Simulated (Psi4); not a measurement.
**H2NO (SMILES N[O]), step by step**

Wanted: a geometry optimisation (UHF/pcseg-1), then vibrational wavenumbers, then a single-point energy (UMP2/def2-TZVPP) of H2NO. 

Program for the calculation: Psi4 1.11.

### 1 The structure to begin with

H2NO: 4 atoms, total charge 0, spin state doublet. SMILES: `N[O]`. The shape is that of a GFN2-xTB optimisation. The run starts from this shape.

Bond lengths: N1–O2 1.277 Å, N1–H3 1.017 Å, N1–H4 1.017 Å. Angles: O2–N1–H3 118.4°, O2–N1–H4 118.4°, H3–N1–H4 119.4°.

### 2 A geometry optimisation at UHF/pcseg-1 (density fitting) (run 1)

Input file calc.inp:

```
memory 1600 mb

molecule geom {
  0 2
  N     -0.015110     0.041110    -0.107550
  O      0.804330     0.357230     0.819800
  H     -0.968410     0.390510    -0.050090
  H      0.179190    -0.788850    -0.662160
  symmetry c1
}

set {
  basis pcseg-1
  reference uhf
  geom_maxiter 60
}

E, wfn = opt("scf", return_wfn=True)
```

Run with:

```sh
psi4 -i calc.inp -o calc.out -n 1
```

calc.out:

```text
Psi4 1.11 release

gradient() will perform analytic gradient computation.

   => Loading Basis Set <=

    Name: PCSEG-1
    Role: ORBITAL
    Keyword: BASIS

         ---------------------------------------------------------
                                   SCF
                              UHF Reference
                        1 Threads,   1525 MiB Core
         ---------------------------------------------------------

  ==> Geometry <==

    Molecular point group: c1
    Full point group: C1

    Geometry (in Angstrom), charge = 0, multiplicity = 2:

       Center              X                  Y                   Z               Mass
    ------------   -----------------  -----------------  -----------------  -----------------
         N           -0.385521113564    -0.142813881813    -0.447679315593    14.003074004430
         O            0.433918886436     0.173306118187     0.479670684407    15.994914619570
         H           -1.338821113564     0.206586118187    -0.390219315593     1.007825032230
         H           -0.191221113564    -0.972773881813    -1.002289315593     1.007825032230

  Running in c1 symmetry.

  Rotational constants: A =     10.53689  B =      1.13918  C =      1.03390 [cm^-1]
  Rotational constants: A = 315887.99732  B =  34151.62521  C =  30995.61719 [MHz]
  Nuclear repulsion =   35.074734111223819

  Charge       = 0
  Multiplicity = 2
  Electrons    = 17
  Nalpha       = 9
  Nbeta        = 8

  ==> Algorithm <==

  SCF Algorithm Type is DF.
  DIIS enabled.
  MOM disabled.
  Fractional occupation disabled.
  Guess Type is SAD.
  Energy threshold   = 1.00e-08
  Density threshold  = 1.00e-08
  Integral threshold = 1.00e-12

  ==> Primary Basis <==

  Basis Set: PCSEG-1
    Blend: PCSEG-1
    Number of shells: 18
    Number of basis functions: 38
    Number of Cartesian functions: 40
    Spherical Harmonics?: true
    Max angular momentum: 2

   => Loading Basis Set <=

    Name: (PCSEG-1 AUX)
    Role: JKFIT
    Keyword: DF_BASIS_SCF

  ==> Integral Setup <==

  DFHelper Memory: AOs need 0.003 GiB; user supplied 1.118 GiB.
  SCF_SUBTYPE=INCORE selected. In-core MEM_DF algorithm will be used.
  Using in-core AOs.

  ==> MemDFJK: Density-Fitted J/K Matrices <==

    J tasked:                   Yes
    K tasked:                   Yes
    wK tasked:                   No
    Memory [MiB]:              1144
    Algorithm:                 Core
    Schwarz Cutoff:           1E-12
    Mask sparsity (%):       0.0000
    Fitting Condition:        1E-10

   => Auxiliary Basis Set <=

  Basis Set: (PCSEG-1 AUX)
    Blend: DEF2-UNIVERSAL-JKFIT
    Number of shells: 62
    Number of basis functions: 190
    Number of Cartesian functions: 226
    Spherical Harmonics?: true
    Max angular momentum: 4

  Minimum eigenvalue in the overlap matrix is 1.7616526505E-02.
  Reciprocal condition number of the overlap matrix is 4.2774378584E-03.
    Using symmetric orthogonalization.

  ==> Pre-Iterations <==

  SCF Guess: Superposition of Atomic Densities via on-the-fly atomic UHF (no occupation information).

   -------------------------
    Irrep   Nso     Nmo
   -------------------------
     A         38      38
   -------------------------
    Total      38      38
   -------------------------

  ==> Iterations <==

                           Total Energy        Delta E     RMS |[F,P]|

   @DF-UHF iter SAD:  -129.69334919840546   -1.29693e+02   0.00000e+00
   @DF-UHF iter   1:  -130.28686305433774   -5.93514e-01   9.11736e-03 DIIS/ADIIS
   @DF-UHF iter   2:  -130.33377962139559   -4.69166e-02   6.04240e-03 DIIS/ADIIS
   @DF-UHF iter   3:  -130.35240343660774   -1.86238e-02   1.30170e-03 DIIS/ADIIS
   @DF-UHF iter   4:  -130.35548904080503   -3.08560e-03   7.68762e-04 DIIS/ADIIS
   @DF-UHF iter   5:  -130.35685602312915   -1.36698e-03   5.09087e-04 DIIS/ADIIS
   @DF-UHF iter   6:  -130.35798095301297   -1.12493e-03   3.40797e-04 DIIS/ADIIS
   @DF-UHF iter   7:  -130.35865250532541   -6.71552e-04   1.35255e-04 DIIS/ADIIS
   @DF-UHF iter   8:  -130.35875127795705   -9.87726e-05   4.67987e-05 DIIS
   @DF-UHF iter   9:  -130.35875919702249   -7.91907e-06   1.72307e-05 DIIS
   @DF-UHF iter  10:  -130.35876000568328   -8.08661e-07   5.69262e-06 DIIS
   @DF-UHF iter  11:  -130.35876009394690   -8.82636e-08   2.17163e-06 DIIS
   @DF-UHF iter  12:  -130.35876010755479   -1.36079e-08   9.72441e-07 DIIS
   @DF-UHF iter  13:  -130.35876011058807   -3.03328e-09   3.27697e-07 DIIS
   @DF-UHF iter  14:  -130.35876011095880   -3.70733e-10   1.29194e-07 DIIS
   @DF-UHF iter  15:  -130.35876011101595   -5.71561e-11   3.44604e-08 DIIS
   @DF-UHF iter  16:  -130.35876011101936   -3.41061e-12   1.42794e-08 DIIS
   @DF-UHF iter  17:  -130.35876011101999   -6.25278e-13   4.90508e-09 DIIS
  Energy and wave function converged.

  ==> Post-Iterations <==

   @Spin Contamination Metric:   1.303252441E-02
   @S^2 Expected:                7.500000000E-01
   @S^2 Observed:                7.630325244E-01
   @S   Expected:                5.000000000E-01
   @S   Observed:                5.000000000E-01

    Orbital Energies [Eh]
    ---------------------

    Alpha Occupied:

       1A    -20.592762     2A    -15.635198     3A     -1.479980
       4A     -1.077898     5A     -0.762899     6A     -0.697639
       7A     -0.674630     8A     -0.493149     9A     -0.416351

    Alpha Virtual:

      10A      0.149680    11A      0.202573    12A      0.387390
      13A      0.713946    14A      0.817049    15A      0.825471
      16A      0.848636    17A      1.009462    18A      1.053667
[... 6 lines of this table left out ...]
      37A      3.684347    38A      3.754108

    Beta Occupied:

[... 24 lines left out ...]
    One-Electron Energy =                -248.1167438803726668
[... 27 lines left out ...]
 Dipole Z            :          0.6292869           -1.3018292           -0.6725423
[... 209 lines left out ...]
                           Total Energy        Delta E     RMS |[F,P]|
[... 5 lines left out ...]
   @DF-UHF iter   4:  -130.35980326707966   -2.94527e-05   5.88158e-05 DIIS
[... 4 lines left out ...]
   @DF-UHF iter   9:  -130.35981682747871   -3.36120e-08   1.13029e-06 DIIS
[... 4 lines left out ...]
   @DF-UHF iter  14:  -130.35981683424379   -6.53699e-13   5.78809e-09 DIIS
[... 7 lines left out ...]
   @S   Expected:                5.000000000E-01
[... 14 lines left out ...]
    One-Electron Energy =                -249.0973363576151769
[... 27 lines left out ...]
 Dipole Z            :          0.6159881           -1.2242442           -0.6082561
[... 157 lines left out ...]
                           Total Energy        Delta E     RMS |[F,P]|
[... 5 lines left out ...]
   @DF-UHF iter   4:  -130.35987518931685   -3.07975e-07   6.22762e-06 DIIS
[... 4 lines left out ...]
   @DF-UHF iter   9:  -130.35987533157009   -1.20110e-10   7.82400e-08 DIIS
[... 7 lines left out ...]
   @Spin Contamination Metric:   1.249664519E-02
[... 5 lines left out ...]
    Final Occupation by Irrep:
[... 13 lines left out ...]
    Total Energy =                       -130.3598753316014154
[... 108 lines left out ...]
	Measures of convergence in internal coordinates in au.
[... 77 lines left out ...]
   @DF-UHF iter   1:  -130.35986161362263   -1.26047e-03   1.01935e-04 DIIS/ADIIS
[... 4 lines left out ...]
   @DF-UHF iter   6:  -130.35987665267811   -1.62384e-07   2.16018e-06 DIIS
[... 4 lines left out ...]
   @DF-UHF iter  11:  -130.35987667936817   -2.33342e-11   2.84367e-08 DIIS
[... 7 lines left out ...]
   @S^2 Observed:                7.624052771E-01
[... 14 lines left out ...]
    Nuclear Repulsion Energy =             35.4877562937423221
[... 27 lines left out ...]
 Dipole Y            :          0.2579352           -0.7472568           -0.4893216
[... 90 lines left out ...]
	  Convergence Criteria     1.00e-06 *    3.00e-04 *             o    1.20e-03 *             o
[... 72 lines left out ...]
   @DF-UHF iter   3:  -130.35987799907963   -1.10633e-06   1.08858e-05 DIIS
[... 4 lines left out ...]
   @DF-UHF iter   8:  -130.35987848228072   -1.56641e-09   3.57299e-07 DIIS
[... 4 lines left out ...]
  Energy and wave function converged.
[... 7 lines left out ...]
   @S   Observed:                5.000000000E-01
[... 14 lines left out ...]
    Two-Electron Energy =                  83.0187377277370615
[... 107 lines left out ...]
	                                 ==> Convergence Check <==
[... 78 lines left out ...]
   @DF-UHF iter   0:  -130.35998382678073   -1.30360e+02   2.56143e-04
[... 4 lines left out ...]
   @DF-UHF iter   5:  -130.35987903159793   -4.80160e-08   2.65772e-06 DIIS
[... 4 lines left out ...]
   @DF-UHF iter  10:  -130.35987907391558   -2.91607e-11   3.17999e-08 DIIS
[... 7 lines left out ...]
   @S^2 Expected:                7.500000000E-01
[... 11 lines left out ...]
  @DF-UHF Final Energy:  -130.35987907392047
[... 30 lines left out ...]
 Dipole X            :          0.5996416           -1.4225543           -0.8229127
[... 89 lines left out ...]
	   Step    Total Energy     Delta E     Max Force     RMS Force      Max Disp      RMS Disp
[... 73 lines left out ...]
   @DF-UHF iter   2:  -130.35987938998161   -3.47417e-07   6.51298e-06 DIIS
[... 4 lines left out ...]
   @DF-UHF iter   7:  -130.35987950216636   -7.16938e-10   1.81797e-07 DIIS
[... 4 lines left out ...]
  Energy and wave function converged.
[... 7 lines left out ...]
   @S   Observed:                5.000000000E-01
[... 10 lines left out ...]
    Alpha Virtual:

      10A      0.153078    11A      0.204187    12A      0.392627
      13A      0.746447    14A      0.818725    15A      0.825397
      16A      0.854434    17A      1.001247    18A      1.050058
[... 6 lines of this table left out ...]
      37A      3.689364    38A      3.764926

    Beta Occupied:

       1A    -20.554723     2A    -15.620438     3A     -1.416229
       4A     -1.009761     5A     -0.758247     6A     -0.651267
       7A     -0.484850     8A     -0.458336

    Beta Virtual:

       9A      0.150871    10A      0.164319    11A      0.206365
      12A      0.414978    13A      0.760212    14A      0.826209
      15A      0.868266    16A      0.879371    17A      1.007327
[... 6 lines of this table left out ...]
      36A      3.511776    37A      3.696778    38A      3.771290

    Final Occupation by Irrep:
              A
    DOCC [     8 ]
    SOCC [     1 ]
    NA   [     9 ]
    NB   [     8 ]

  @DF-UHF Final Energy:  -130.35987950231569

   => Energetics <=

    Nuclear Repulsion Energy =             35.4789118145788436
    One-Electron Energy =                -248.8607315424727915
    Two-Electron Energy =                  83.0219402255782484
    Total Energy =                       -130.3598795023156924

  UHF NO Occupations:
  HONO-2 :    7  A 1.9987482
  HONO-1 :    8  A 1.9957398
  HONO-0 :    9  A 1.0000000
  LUNO+0 :   10  A 0.0042602
  LUNO+1 :   11  A 0.0012518
  LUNO+2 :   12  A 0.0002900
  LUNO+3 :   13  A 0.0002814

Computation Completed

Properties will be evaluated at   0.000000,   0.000000,   0.000000 [a0]

Properties computed using the SCF density matrix

 Multipole Moments:

 ------------------------------------------------------------------------------------
     Multipole            Electronic (a.u.)      Nuclear  (a.u.)        Total (a.u.)
 ------------------------------------------------------------------------------------

 L = 1.  Multiply by 2.5417464519 to convert [e a0] to [Debye]
 Dipole X            :          0.5994980           -1.4224751           -0.8229770
 Dipole Y            :          0.2580289           -0.7446963           -0.4866674
 Dipole Z            :          0.6268679           -1.2322026           -0.6053346
 Magnitude           :                                                    1.1316211

 ------------------------------------------------------------------------------------

	total time  =          1 seconds =       0.02 minutes

         ------------------------------------------------------------
                                   SCF GRAD
         ------------------------------------------------------------

  ==> Geometry <==

    Molecular point group: c1
    Full point group: C1

    Geometry (in Angstrom), charge = 0, multiplicity = 2:

       Center              X                  Y                   Z               Mass
    ------------   -----------------  -----------------  -----------------  -----------------
         N           -0.366982847906    -0.114828635573    -0.466830860242    14.003074004430
         O            0.417096188123     0.150652579612     0.491765198422    15.994914619570
         H           -1.319393932497     0.176796379552    -0.361003019990     1.007825032230
         H           -0.201237020871    -0.972292860300    -0.957356055864     1.007825032230

  Nuclear repulsion =   35.478911814578844

   => Auxiliary Basis Set <=

  Basis Set: (PCSEG-1 AUX)
    Blend: DEF2-UNIVERSAL-JKFIT
    Number of shells: 62
    Number of basis functions: 190
    Number of Cartesian functions: 226
    Spherical Harmonics?: true
    Max angular momentum: 4

  -Total Gradient:
     Atom            X                  Y                   Z
    ------   -----------------  -----------------  -----------------
       1        0.000002859944    -0.000003926667     0.000012952619
       2        0.000000967943     0.000002443215    -0.000002917887
       3       -0.000000631253    -0.000000582061    -0.000005708567
       4       -0.000003196634     0.000002065513    -0.000004326165

	total time  =          0 seconds =       0.00 minutes

    			-----------------------------------------

    			 OPTKING 3.0: for geometry optimizations

    			        with contributions from

    			-----------------------------------------

	                            ===> Fragment 1 <==

	 Z (Atomic Numbers)          Masses                          Geom
	       7.000000            14.003074         -0.69349708 -0.21699467 -0.88218247
	       8.000000            15.994915          0.78819756  0.28469212  0.92930154
	       1.000000             1.007825         -2.49329318  0.33409674 -0.68219684
	       1.000000             1.007825         -0.38028286 -1.83736722 -1.80914075

	 - Coordinate -           - BOHR/RAD -       - ANG/DEG -
	 R(1,2)           =         2.393446           1.266557
	 R(1,3)           =         1.892871           1.001664
	 R(1,4)           =         1.892871           1.001664
[... 5 lines of this table left out ...]
	 O(4,1,2,3)       =         0.531700          30.464141

	        --- Internal Coordinate Step in ANG or DEG, aJ/ANG or AJ/DEG ---
	-------------------------------------------------------------------------------
	           Coordinate      Previous         Force          Change          New
	           ----------      --------        ------          ------        ------
	               R(1,2)       1.26656        0.00001        0.00001       1.26657
	               R(1,3)       1.00166        0.00000        0.00000       1.00167
	               R(1,4)       1.00166        0.00000        0.00000       1.00167
[... 5 lines of this table left out ...]
	           O(4,1,2,3)      30.46414        0.00000        0.02042      30.48456
	-------------------------------------------------------------------------------

	                                 ==> Convergence Check <==

	Measures of convergence in internal coordinates in au.

	Criteria marked as inactive (o), active & met (*), and active & unmet ( ).

	----------------------------------------------------------------------------------------------
	   Step    Total Energy     Delta E     Max Force     RMS Force      Max Disp      RMS Disp
	----------------------------------------------------------------------------------------------
	  Convergence Criteria     1.00e-06 *    3.00e-04 *             o    1.20e-03 *             o
	----------------------------------------------------------------------------------------------
	     7    -130.35987950   -4.28e-07 *    5.19e-06 *    2.85e-06 o    3.68e-04 *    2.13e-04 o  ~
	----------------------------------------------------------------------------------------------

Next Geometry in Ang
	Fragment 1 (Ang)

	    N  -0.3669568775  -0.1147643275  -0.4669061305
	    O   0.4170736535   0.1506268657   0.4917725861
	    H  -1.3193882275   0.1767694803  -0.3609730082
	    H  -0.2012461616  -0.9723045552  -0.9573181851

    Final optimized geometry and variables:
    Molecular point group: c1
    Full point group: C1

    Geometry (in Angstrom), charge = 0, multiplicity = 2:

    N           -0.366982847906    -0.114828635573    -0.466830860242
    O            0.417096188123     0.150652579612     0.491765198422
    H           -1.319393932497     0.176796379552    -0.361003019990
    H           -0.201237020871    -0.972292860300    -0.957356055864

    Psi4 run time: 0:00:02.31

[set-up sections that repeat, and orbital energies of the middle runs, are left out above]
```

On the terminal:

```text
Optimizer: Optimization complete!
```

It took 3.3 s on 1 thread of Intel Xeon 6975P-C (Granite Rapids), shared host; peak memory 0.21 GiB.

The path in brief:

```
step  energy from the first frame kept (eV)  largest force (eV/Å)
   0                                 0.0000                1.0622
   1                                -0.0288                0.2951
   2                                -0.0303                0.0305
   3                                -0.0304                0.0519
   4                                -0.0304                0.0241
   5                                -0.0304                0.0165
   6                                -0.0305                0.0007
```

After the run. Bond lengths: N1–O2 1.267 Å, N1–H3 1.002 Å, N1–H4 1.002 Å. Angles: O2–N1–H3 116.6°, O2–N1–H4 116.6°, H3–N1–H4 117.3°.

(Part 1 of 2 ends here.)
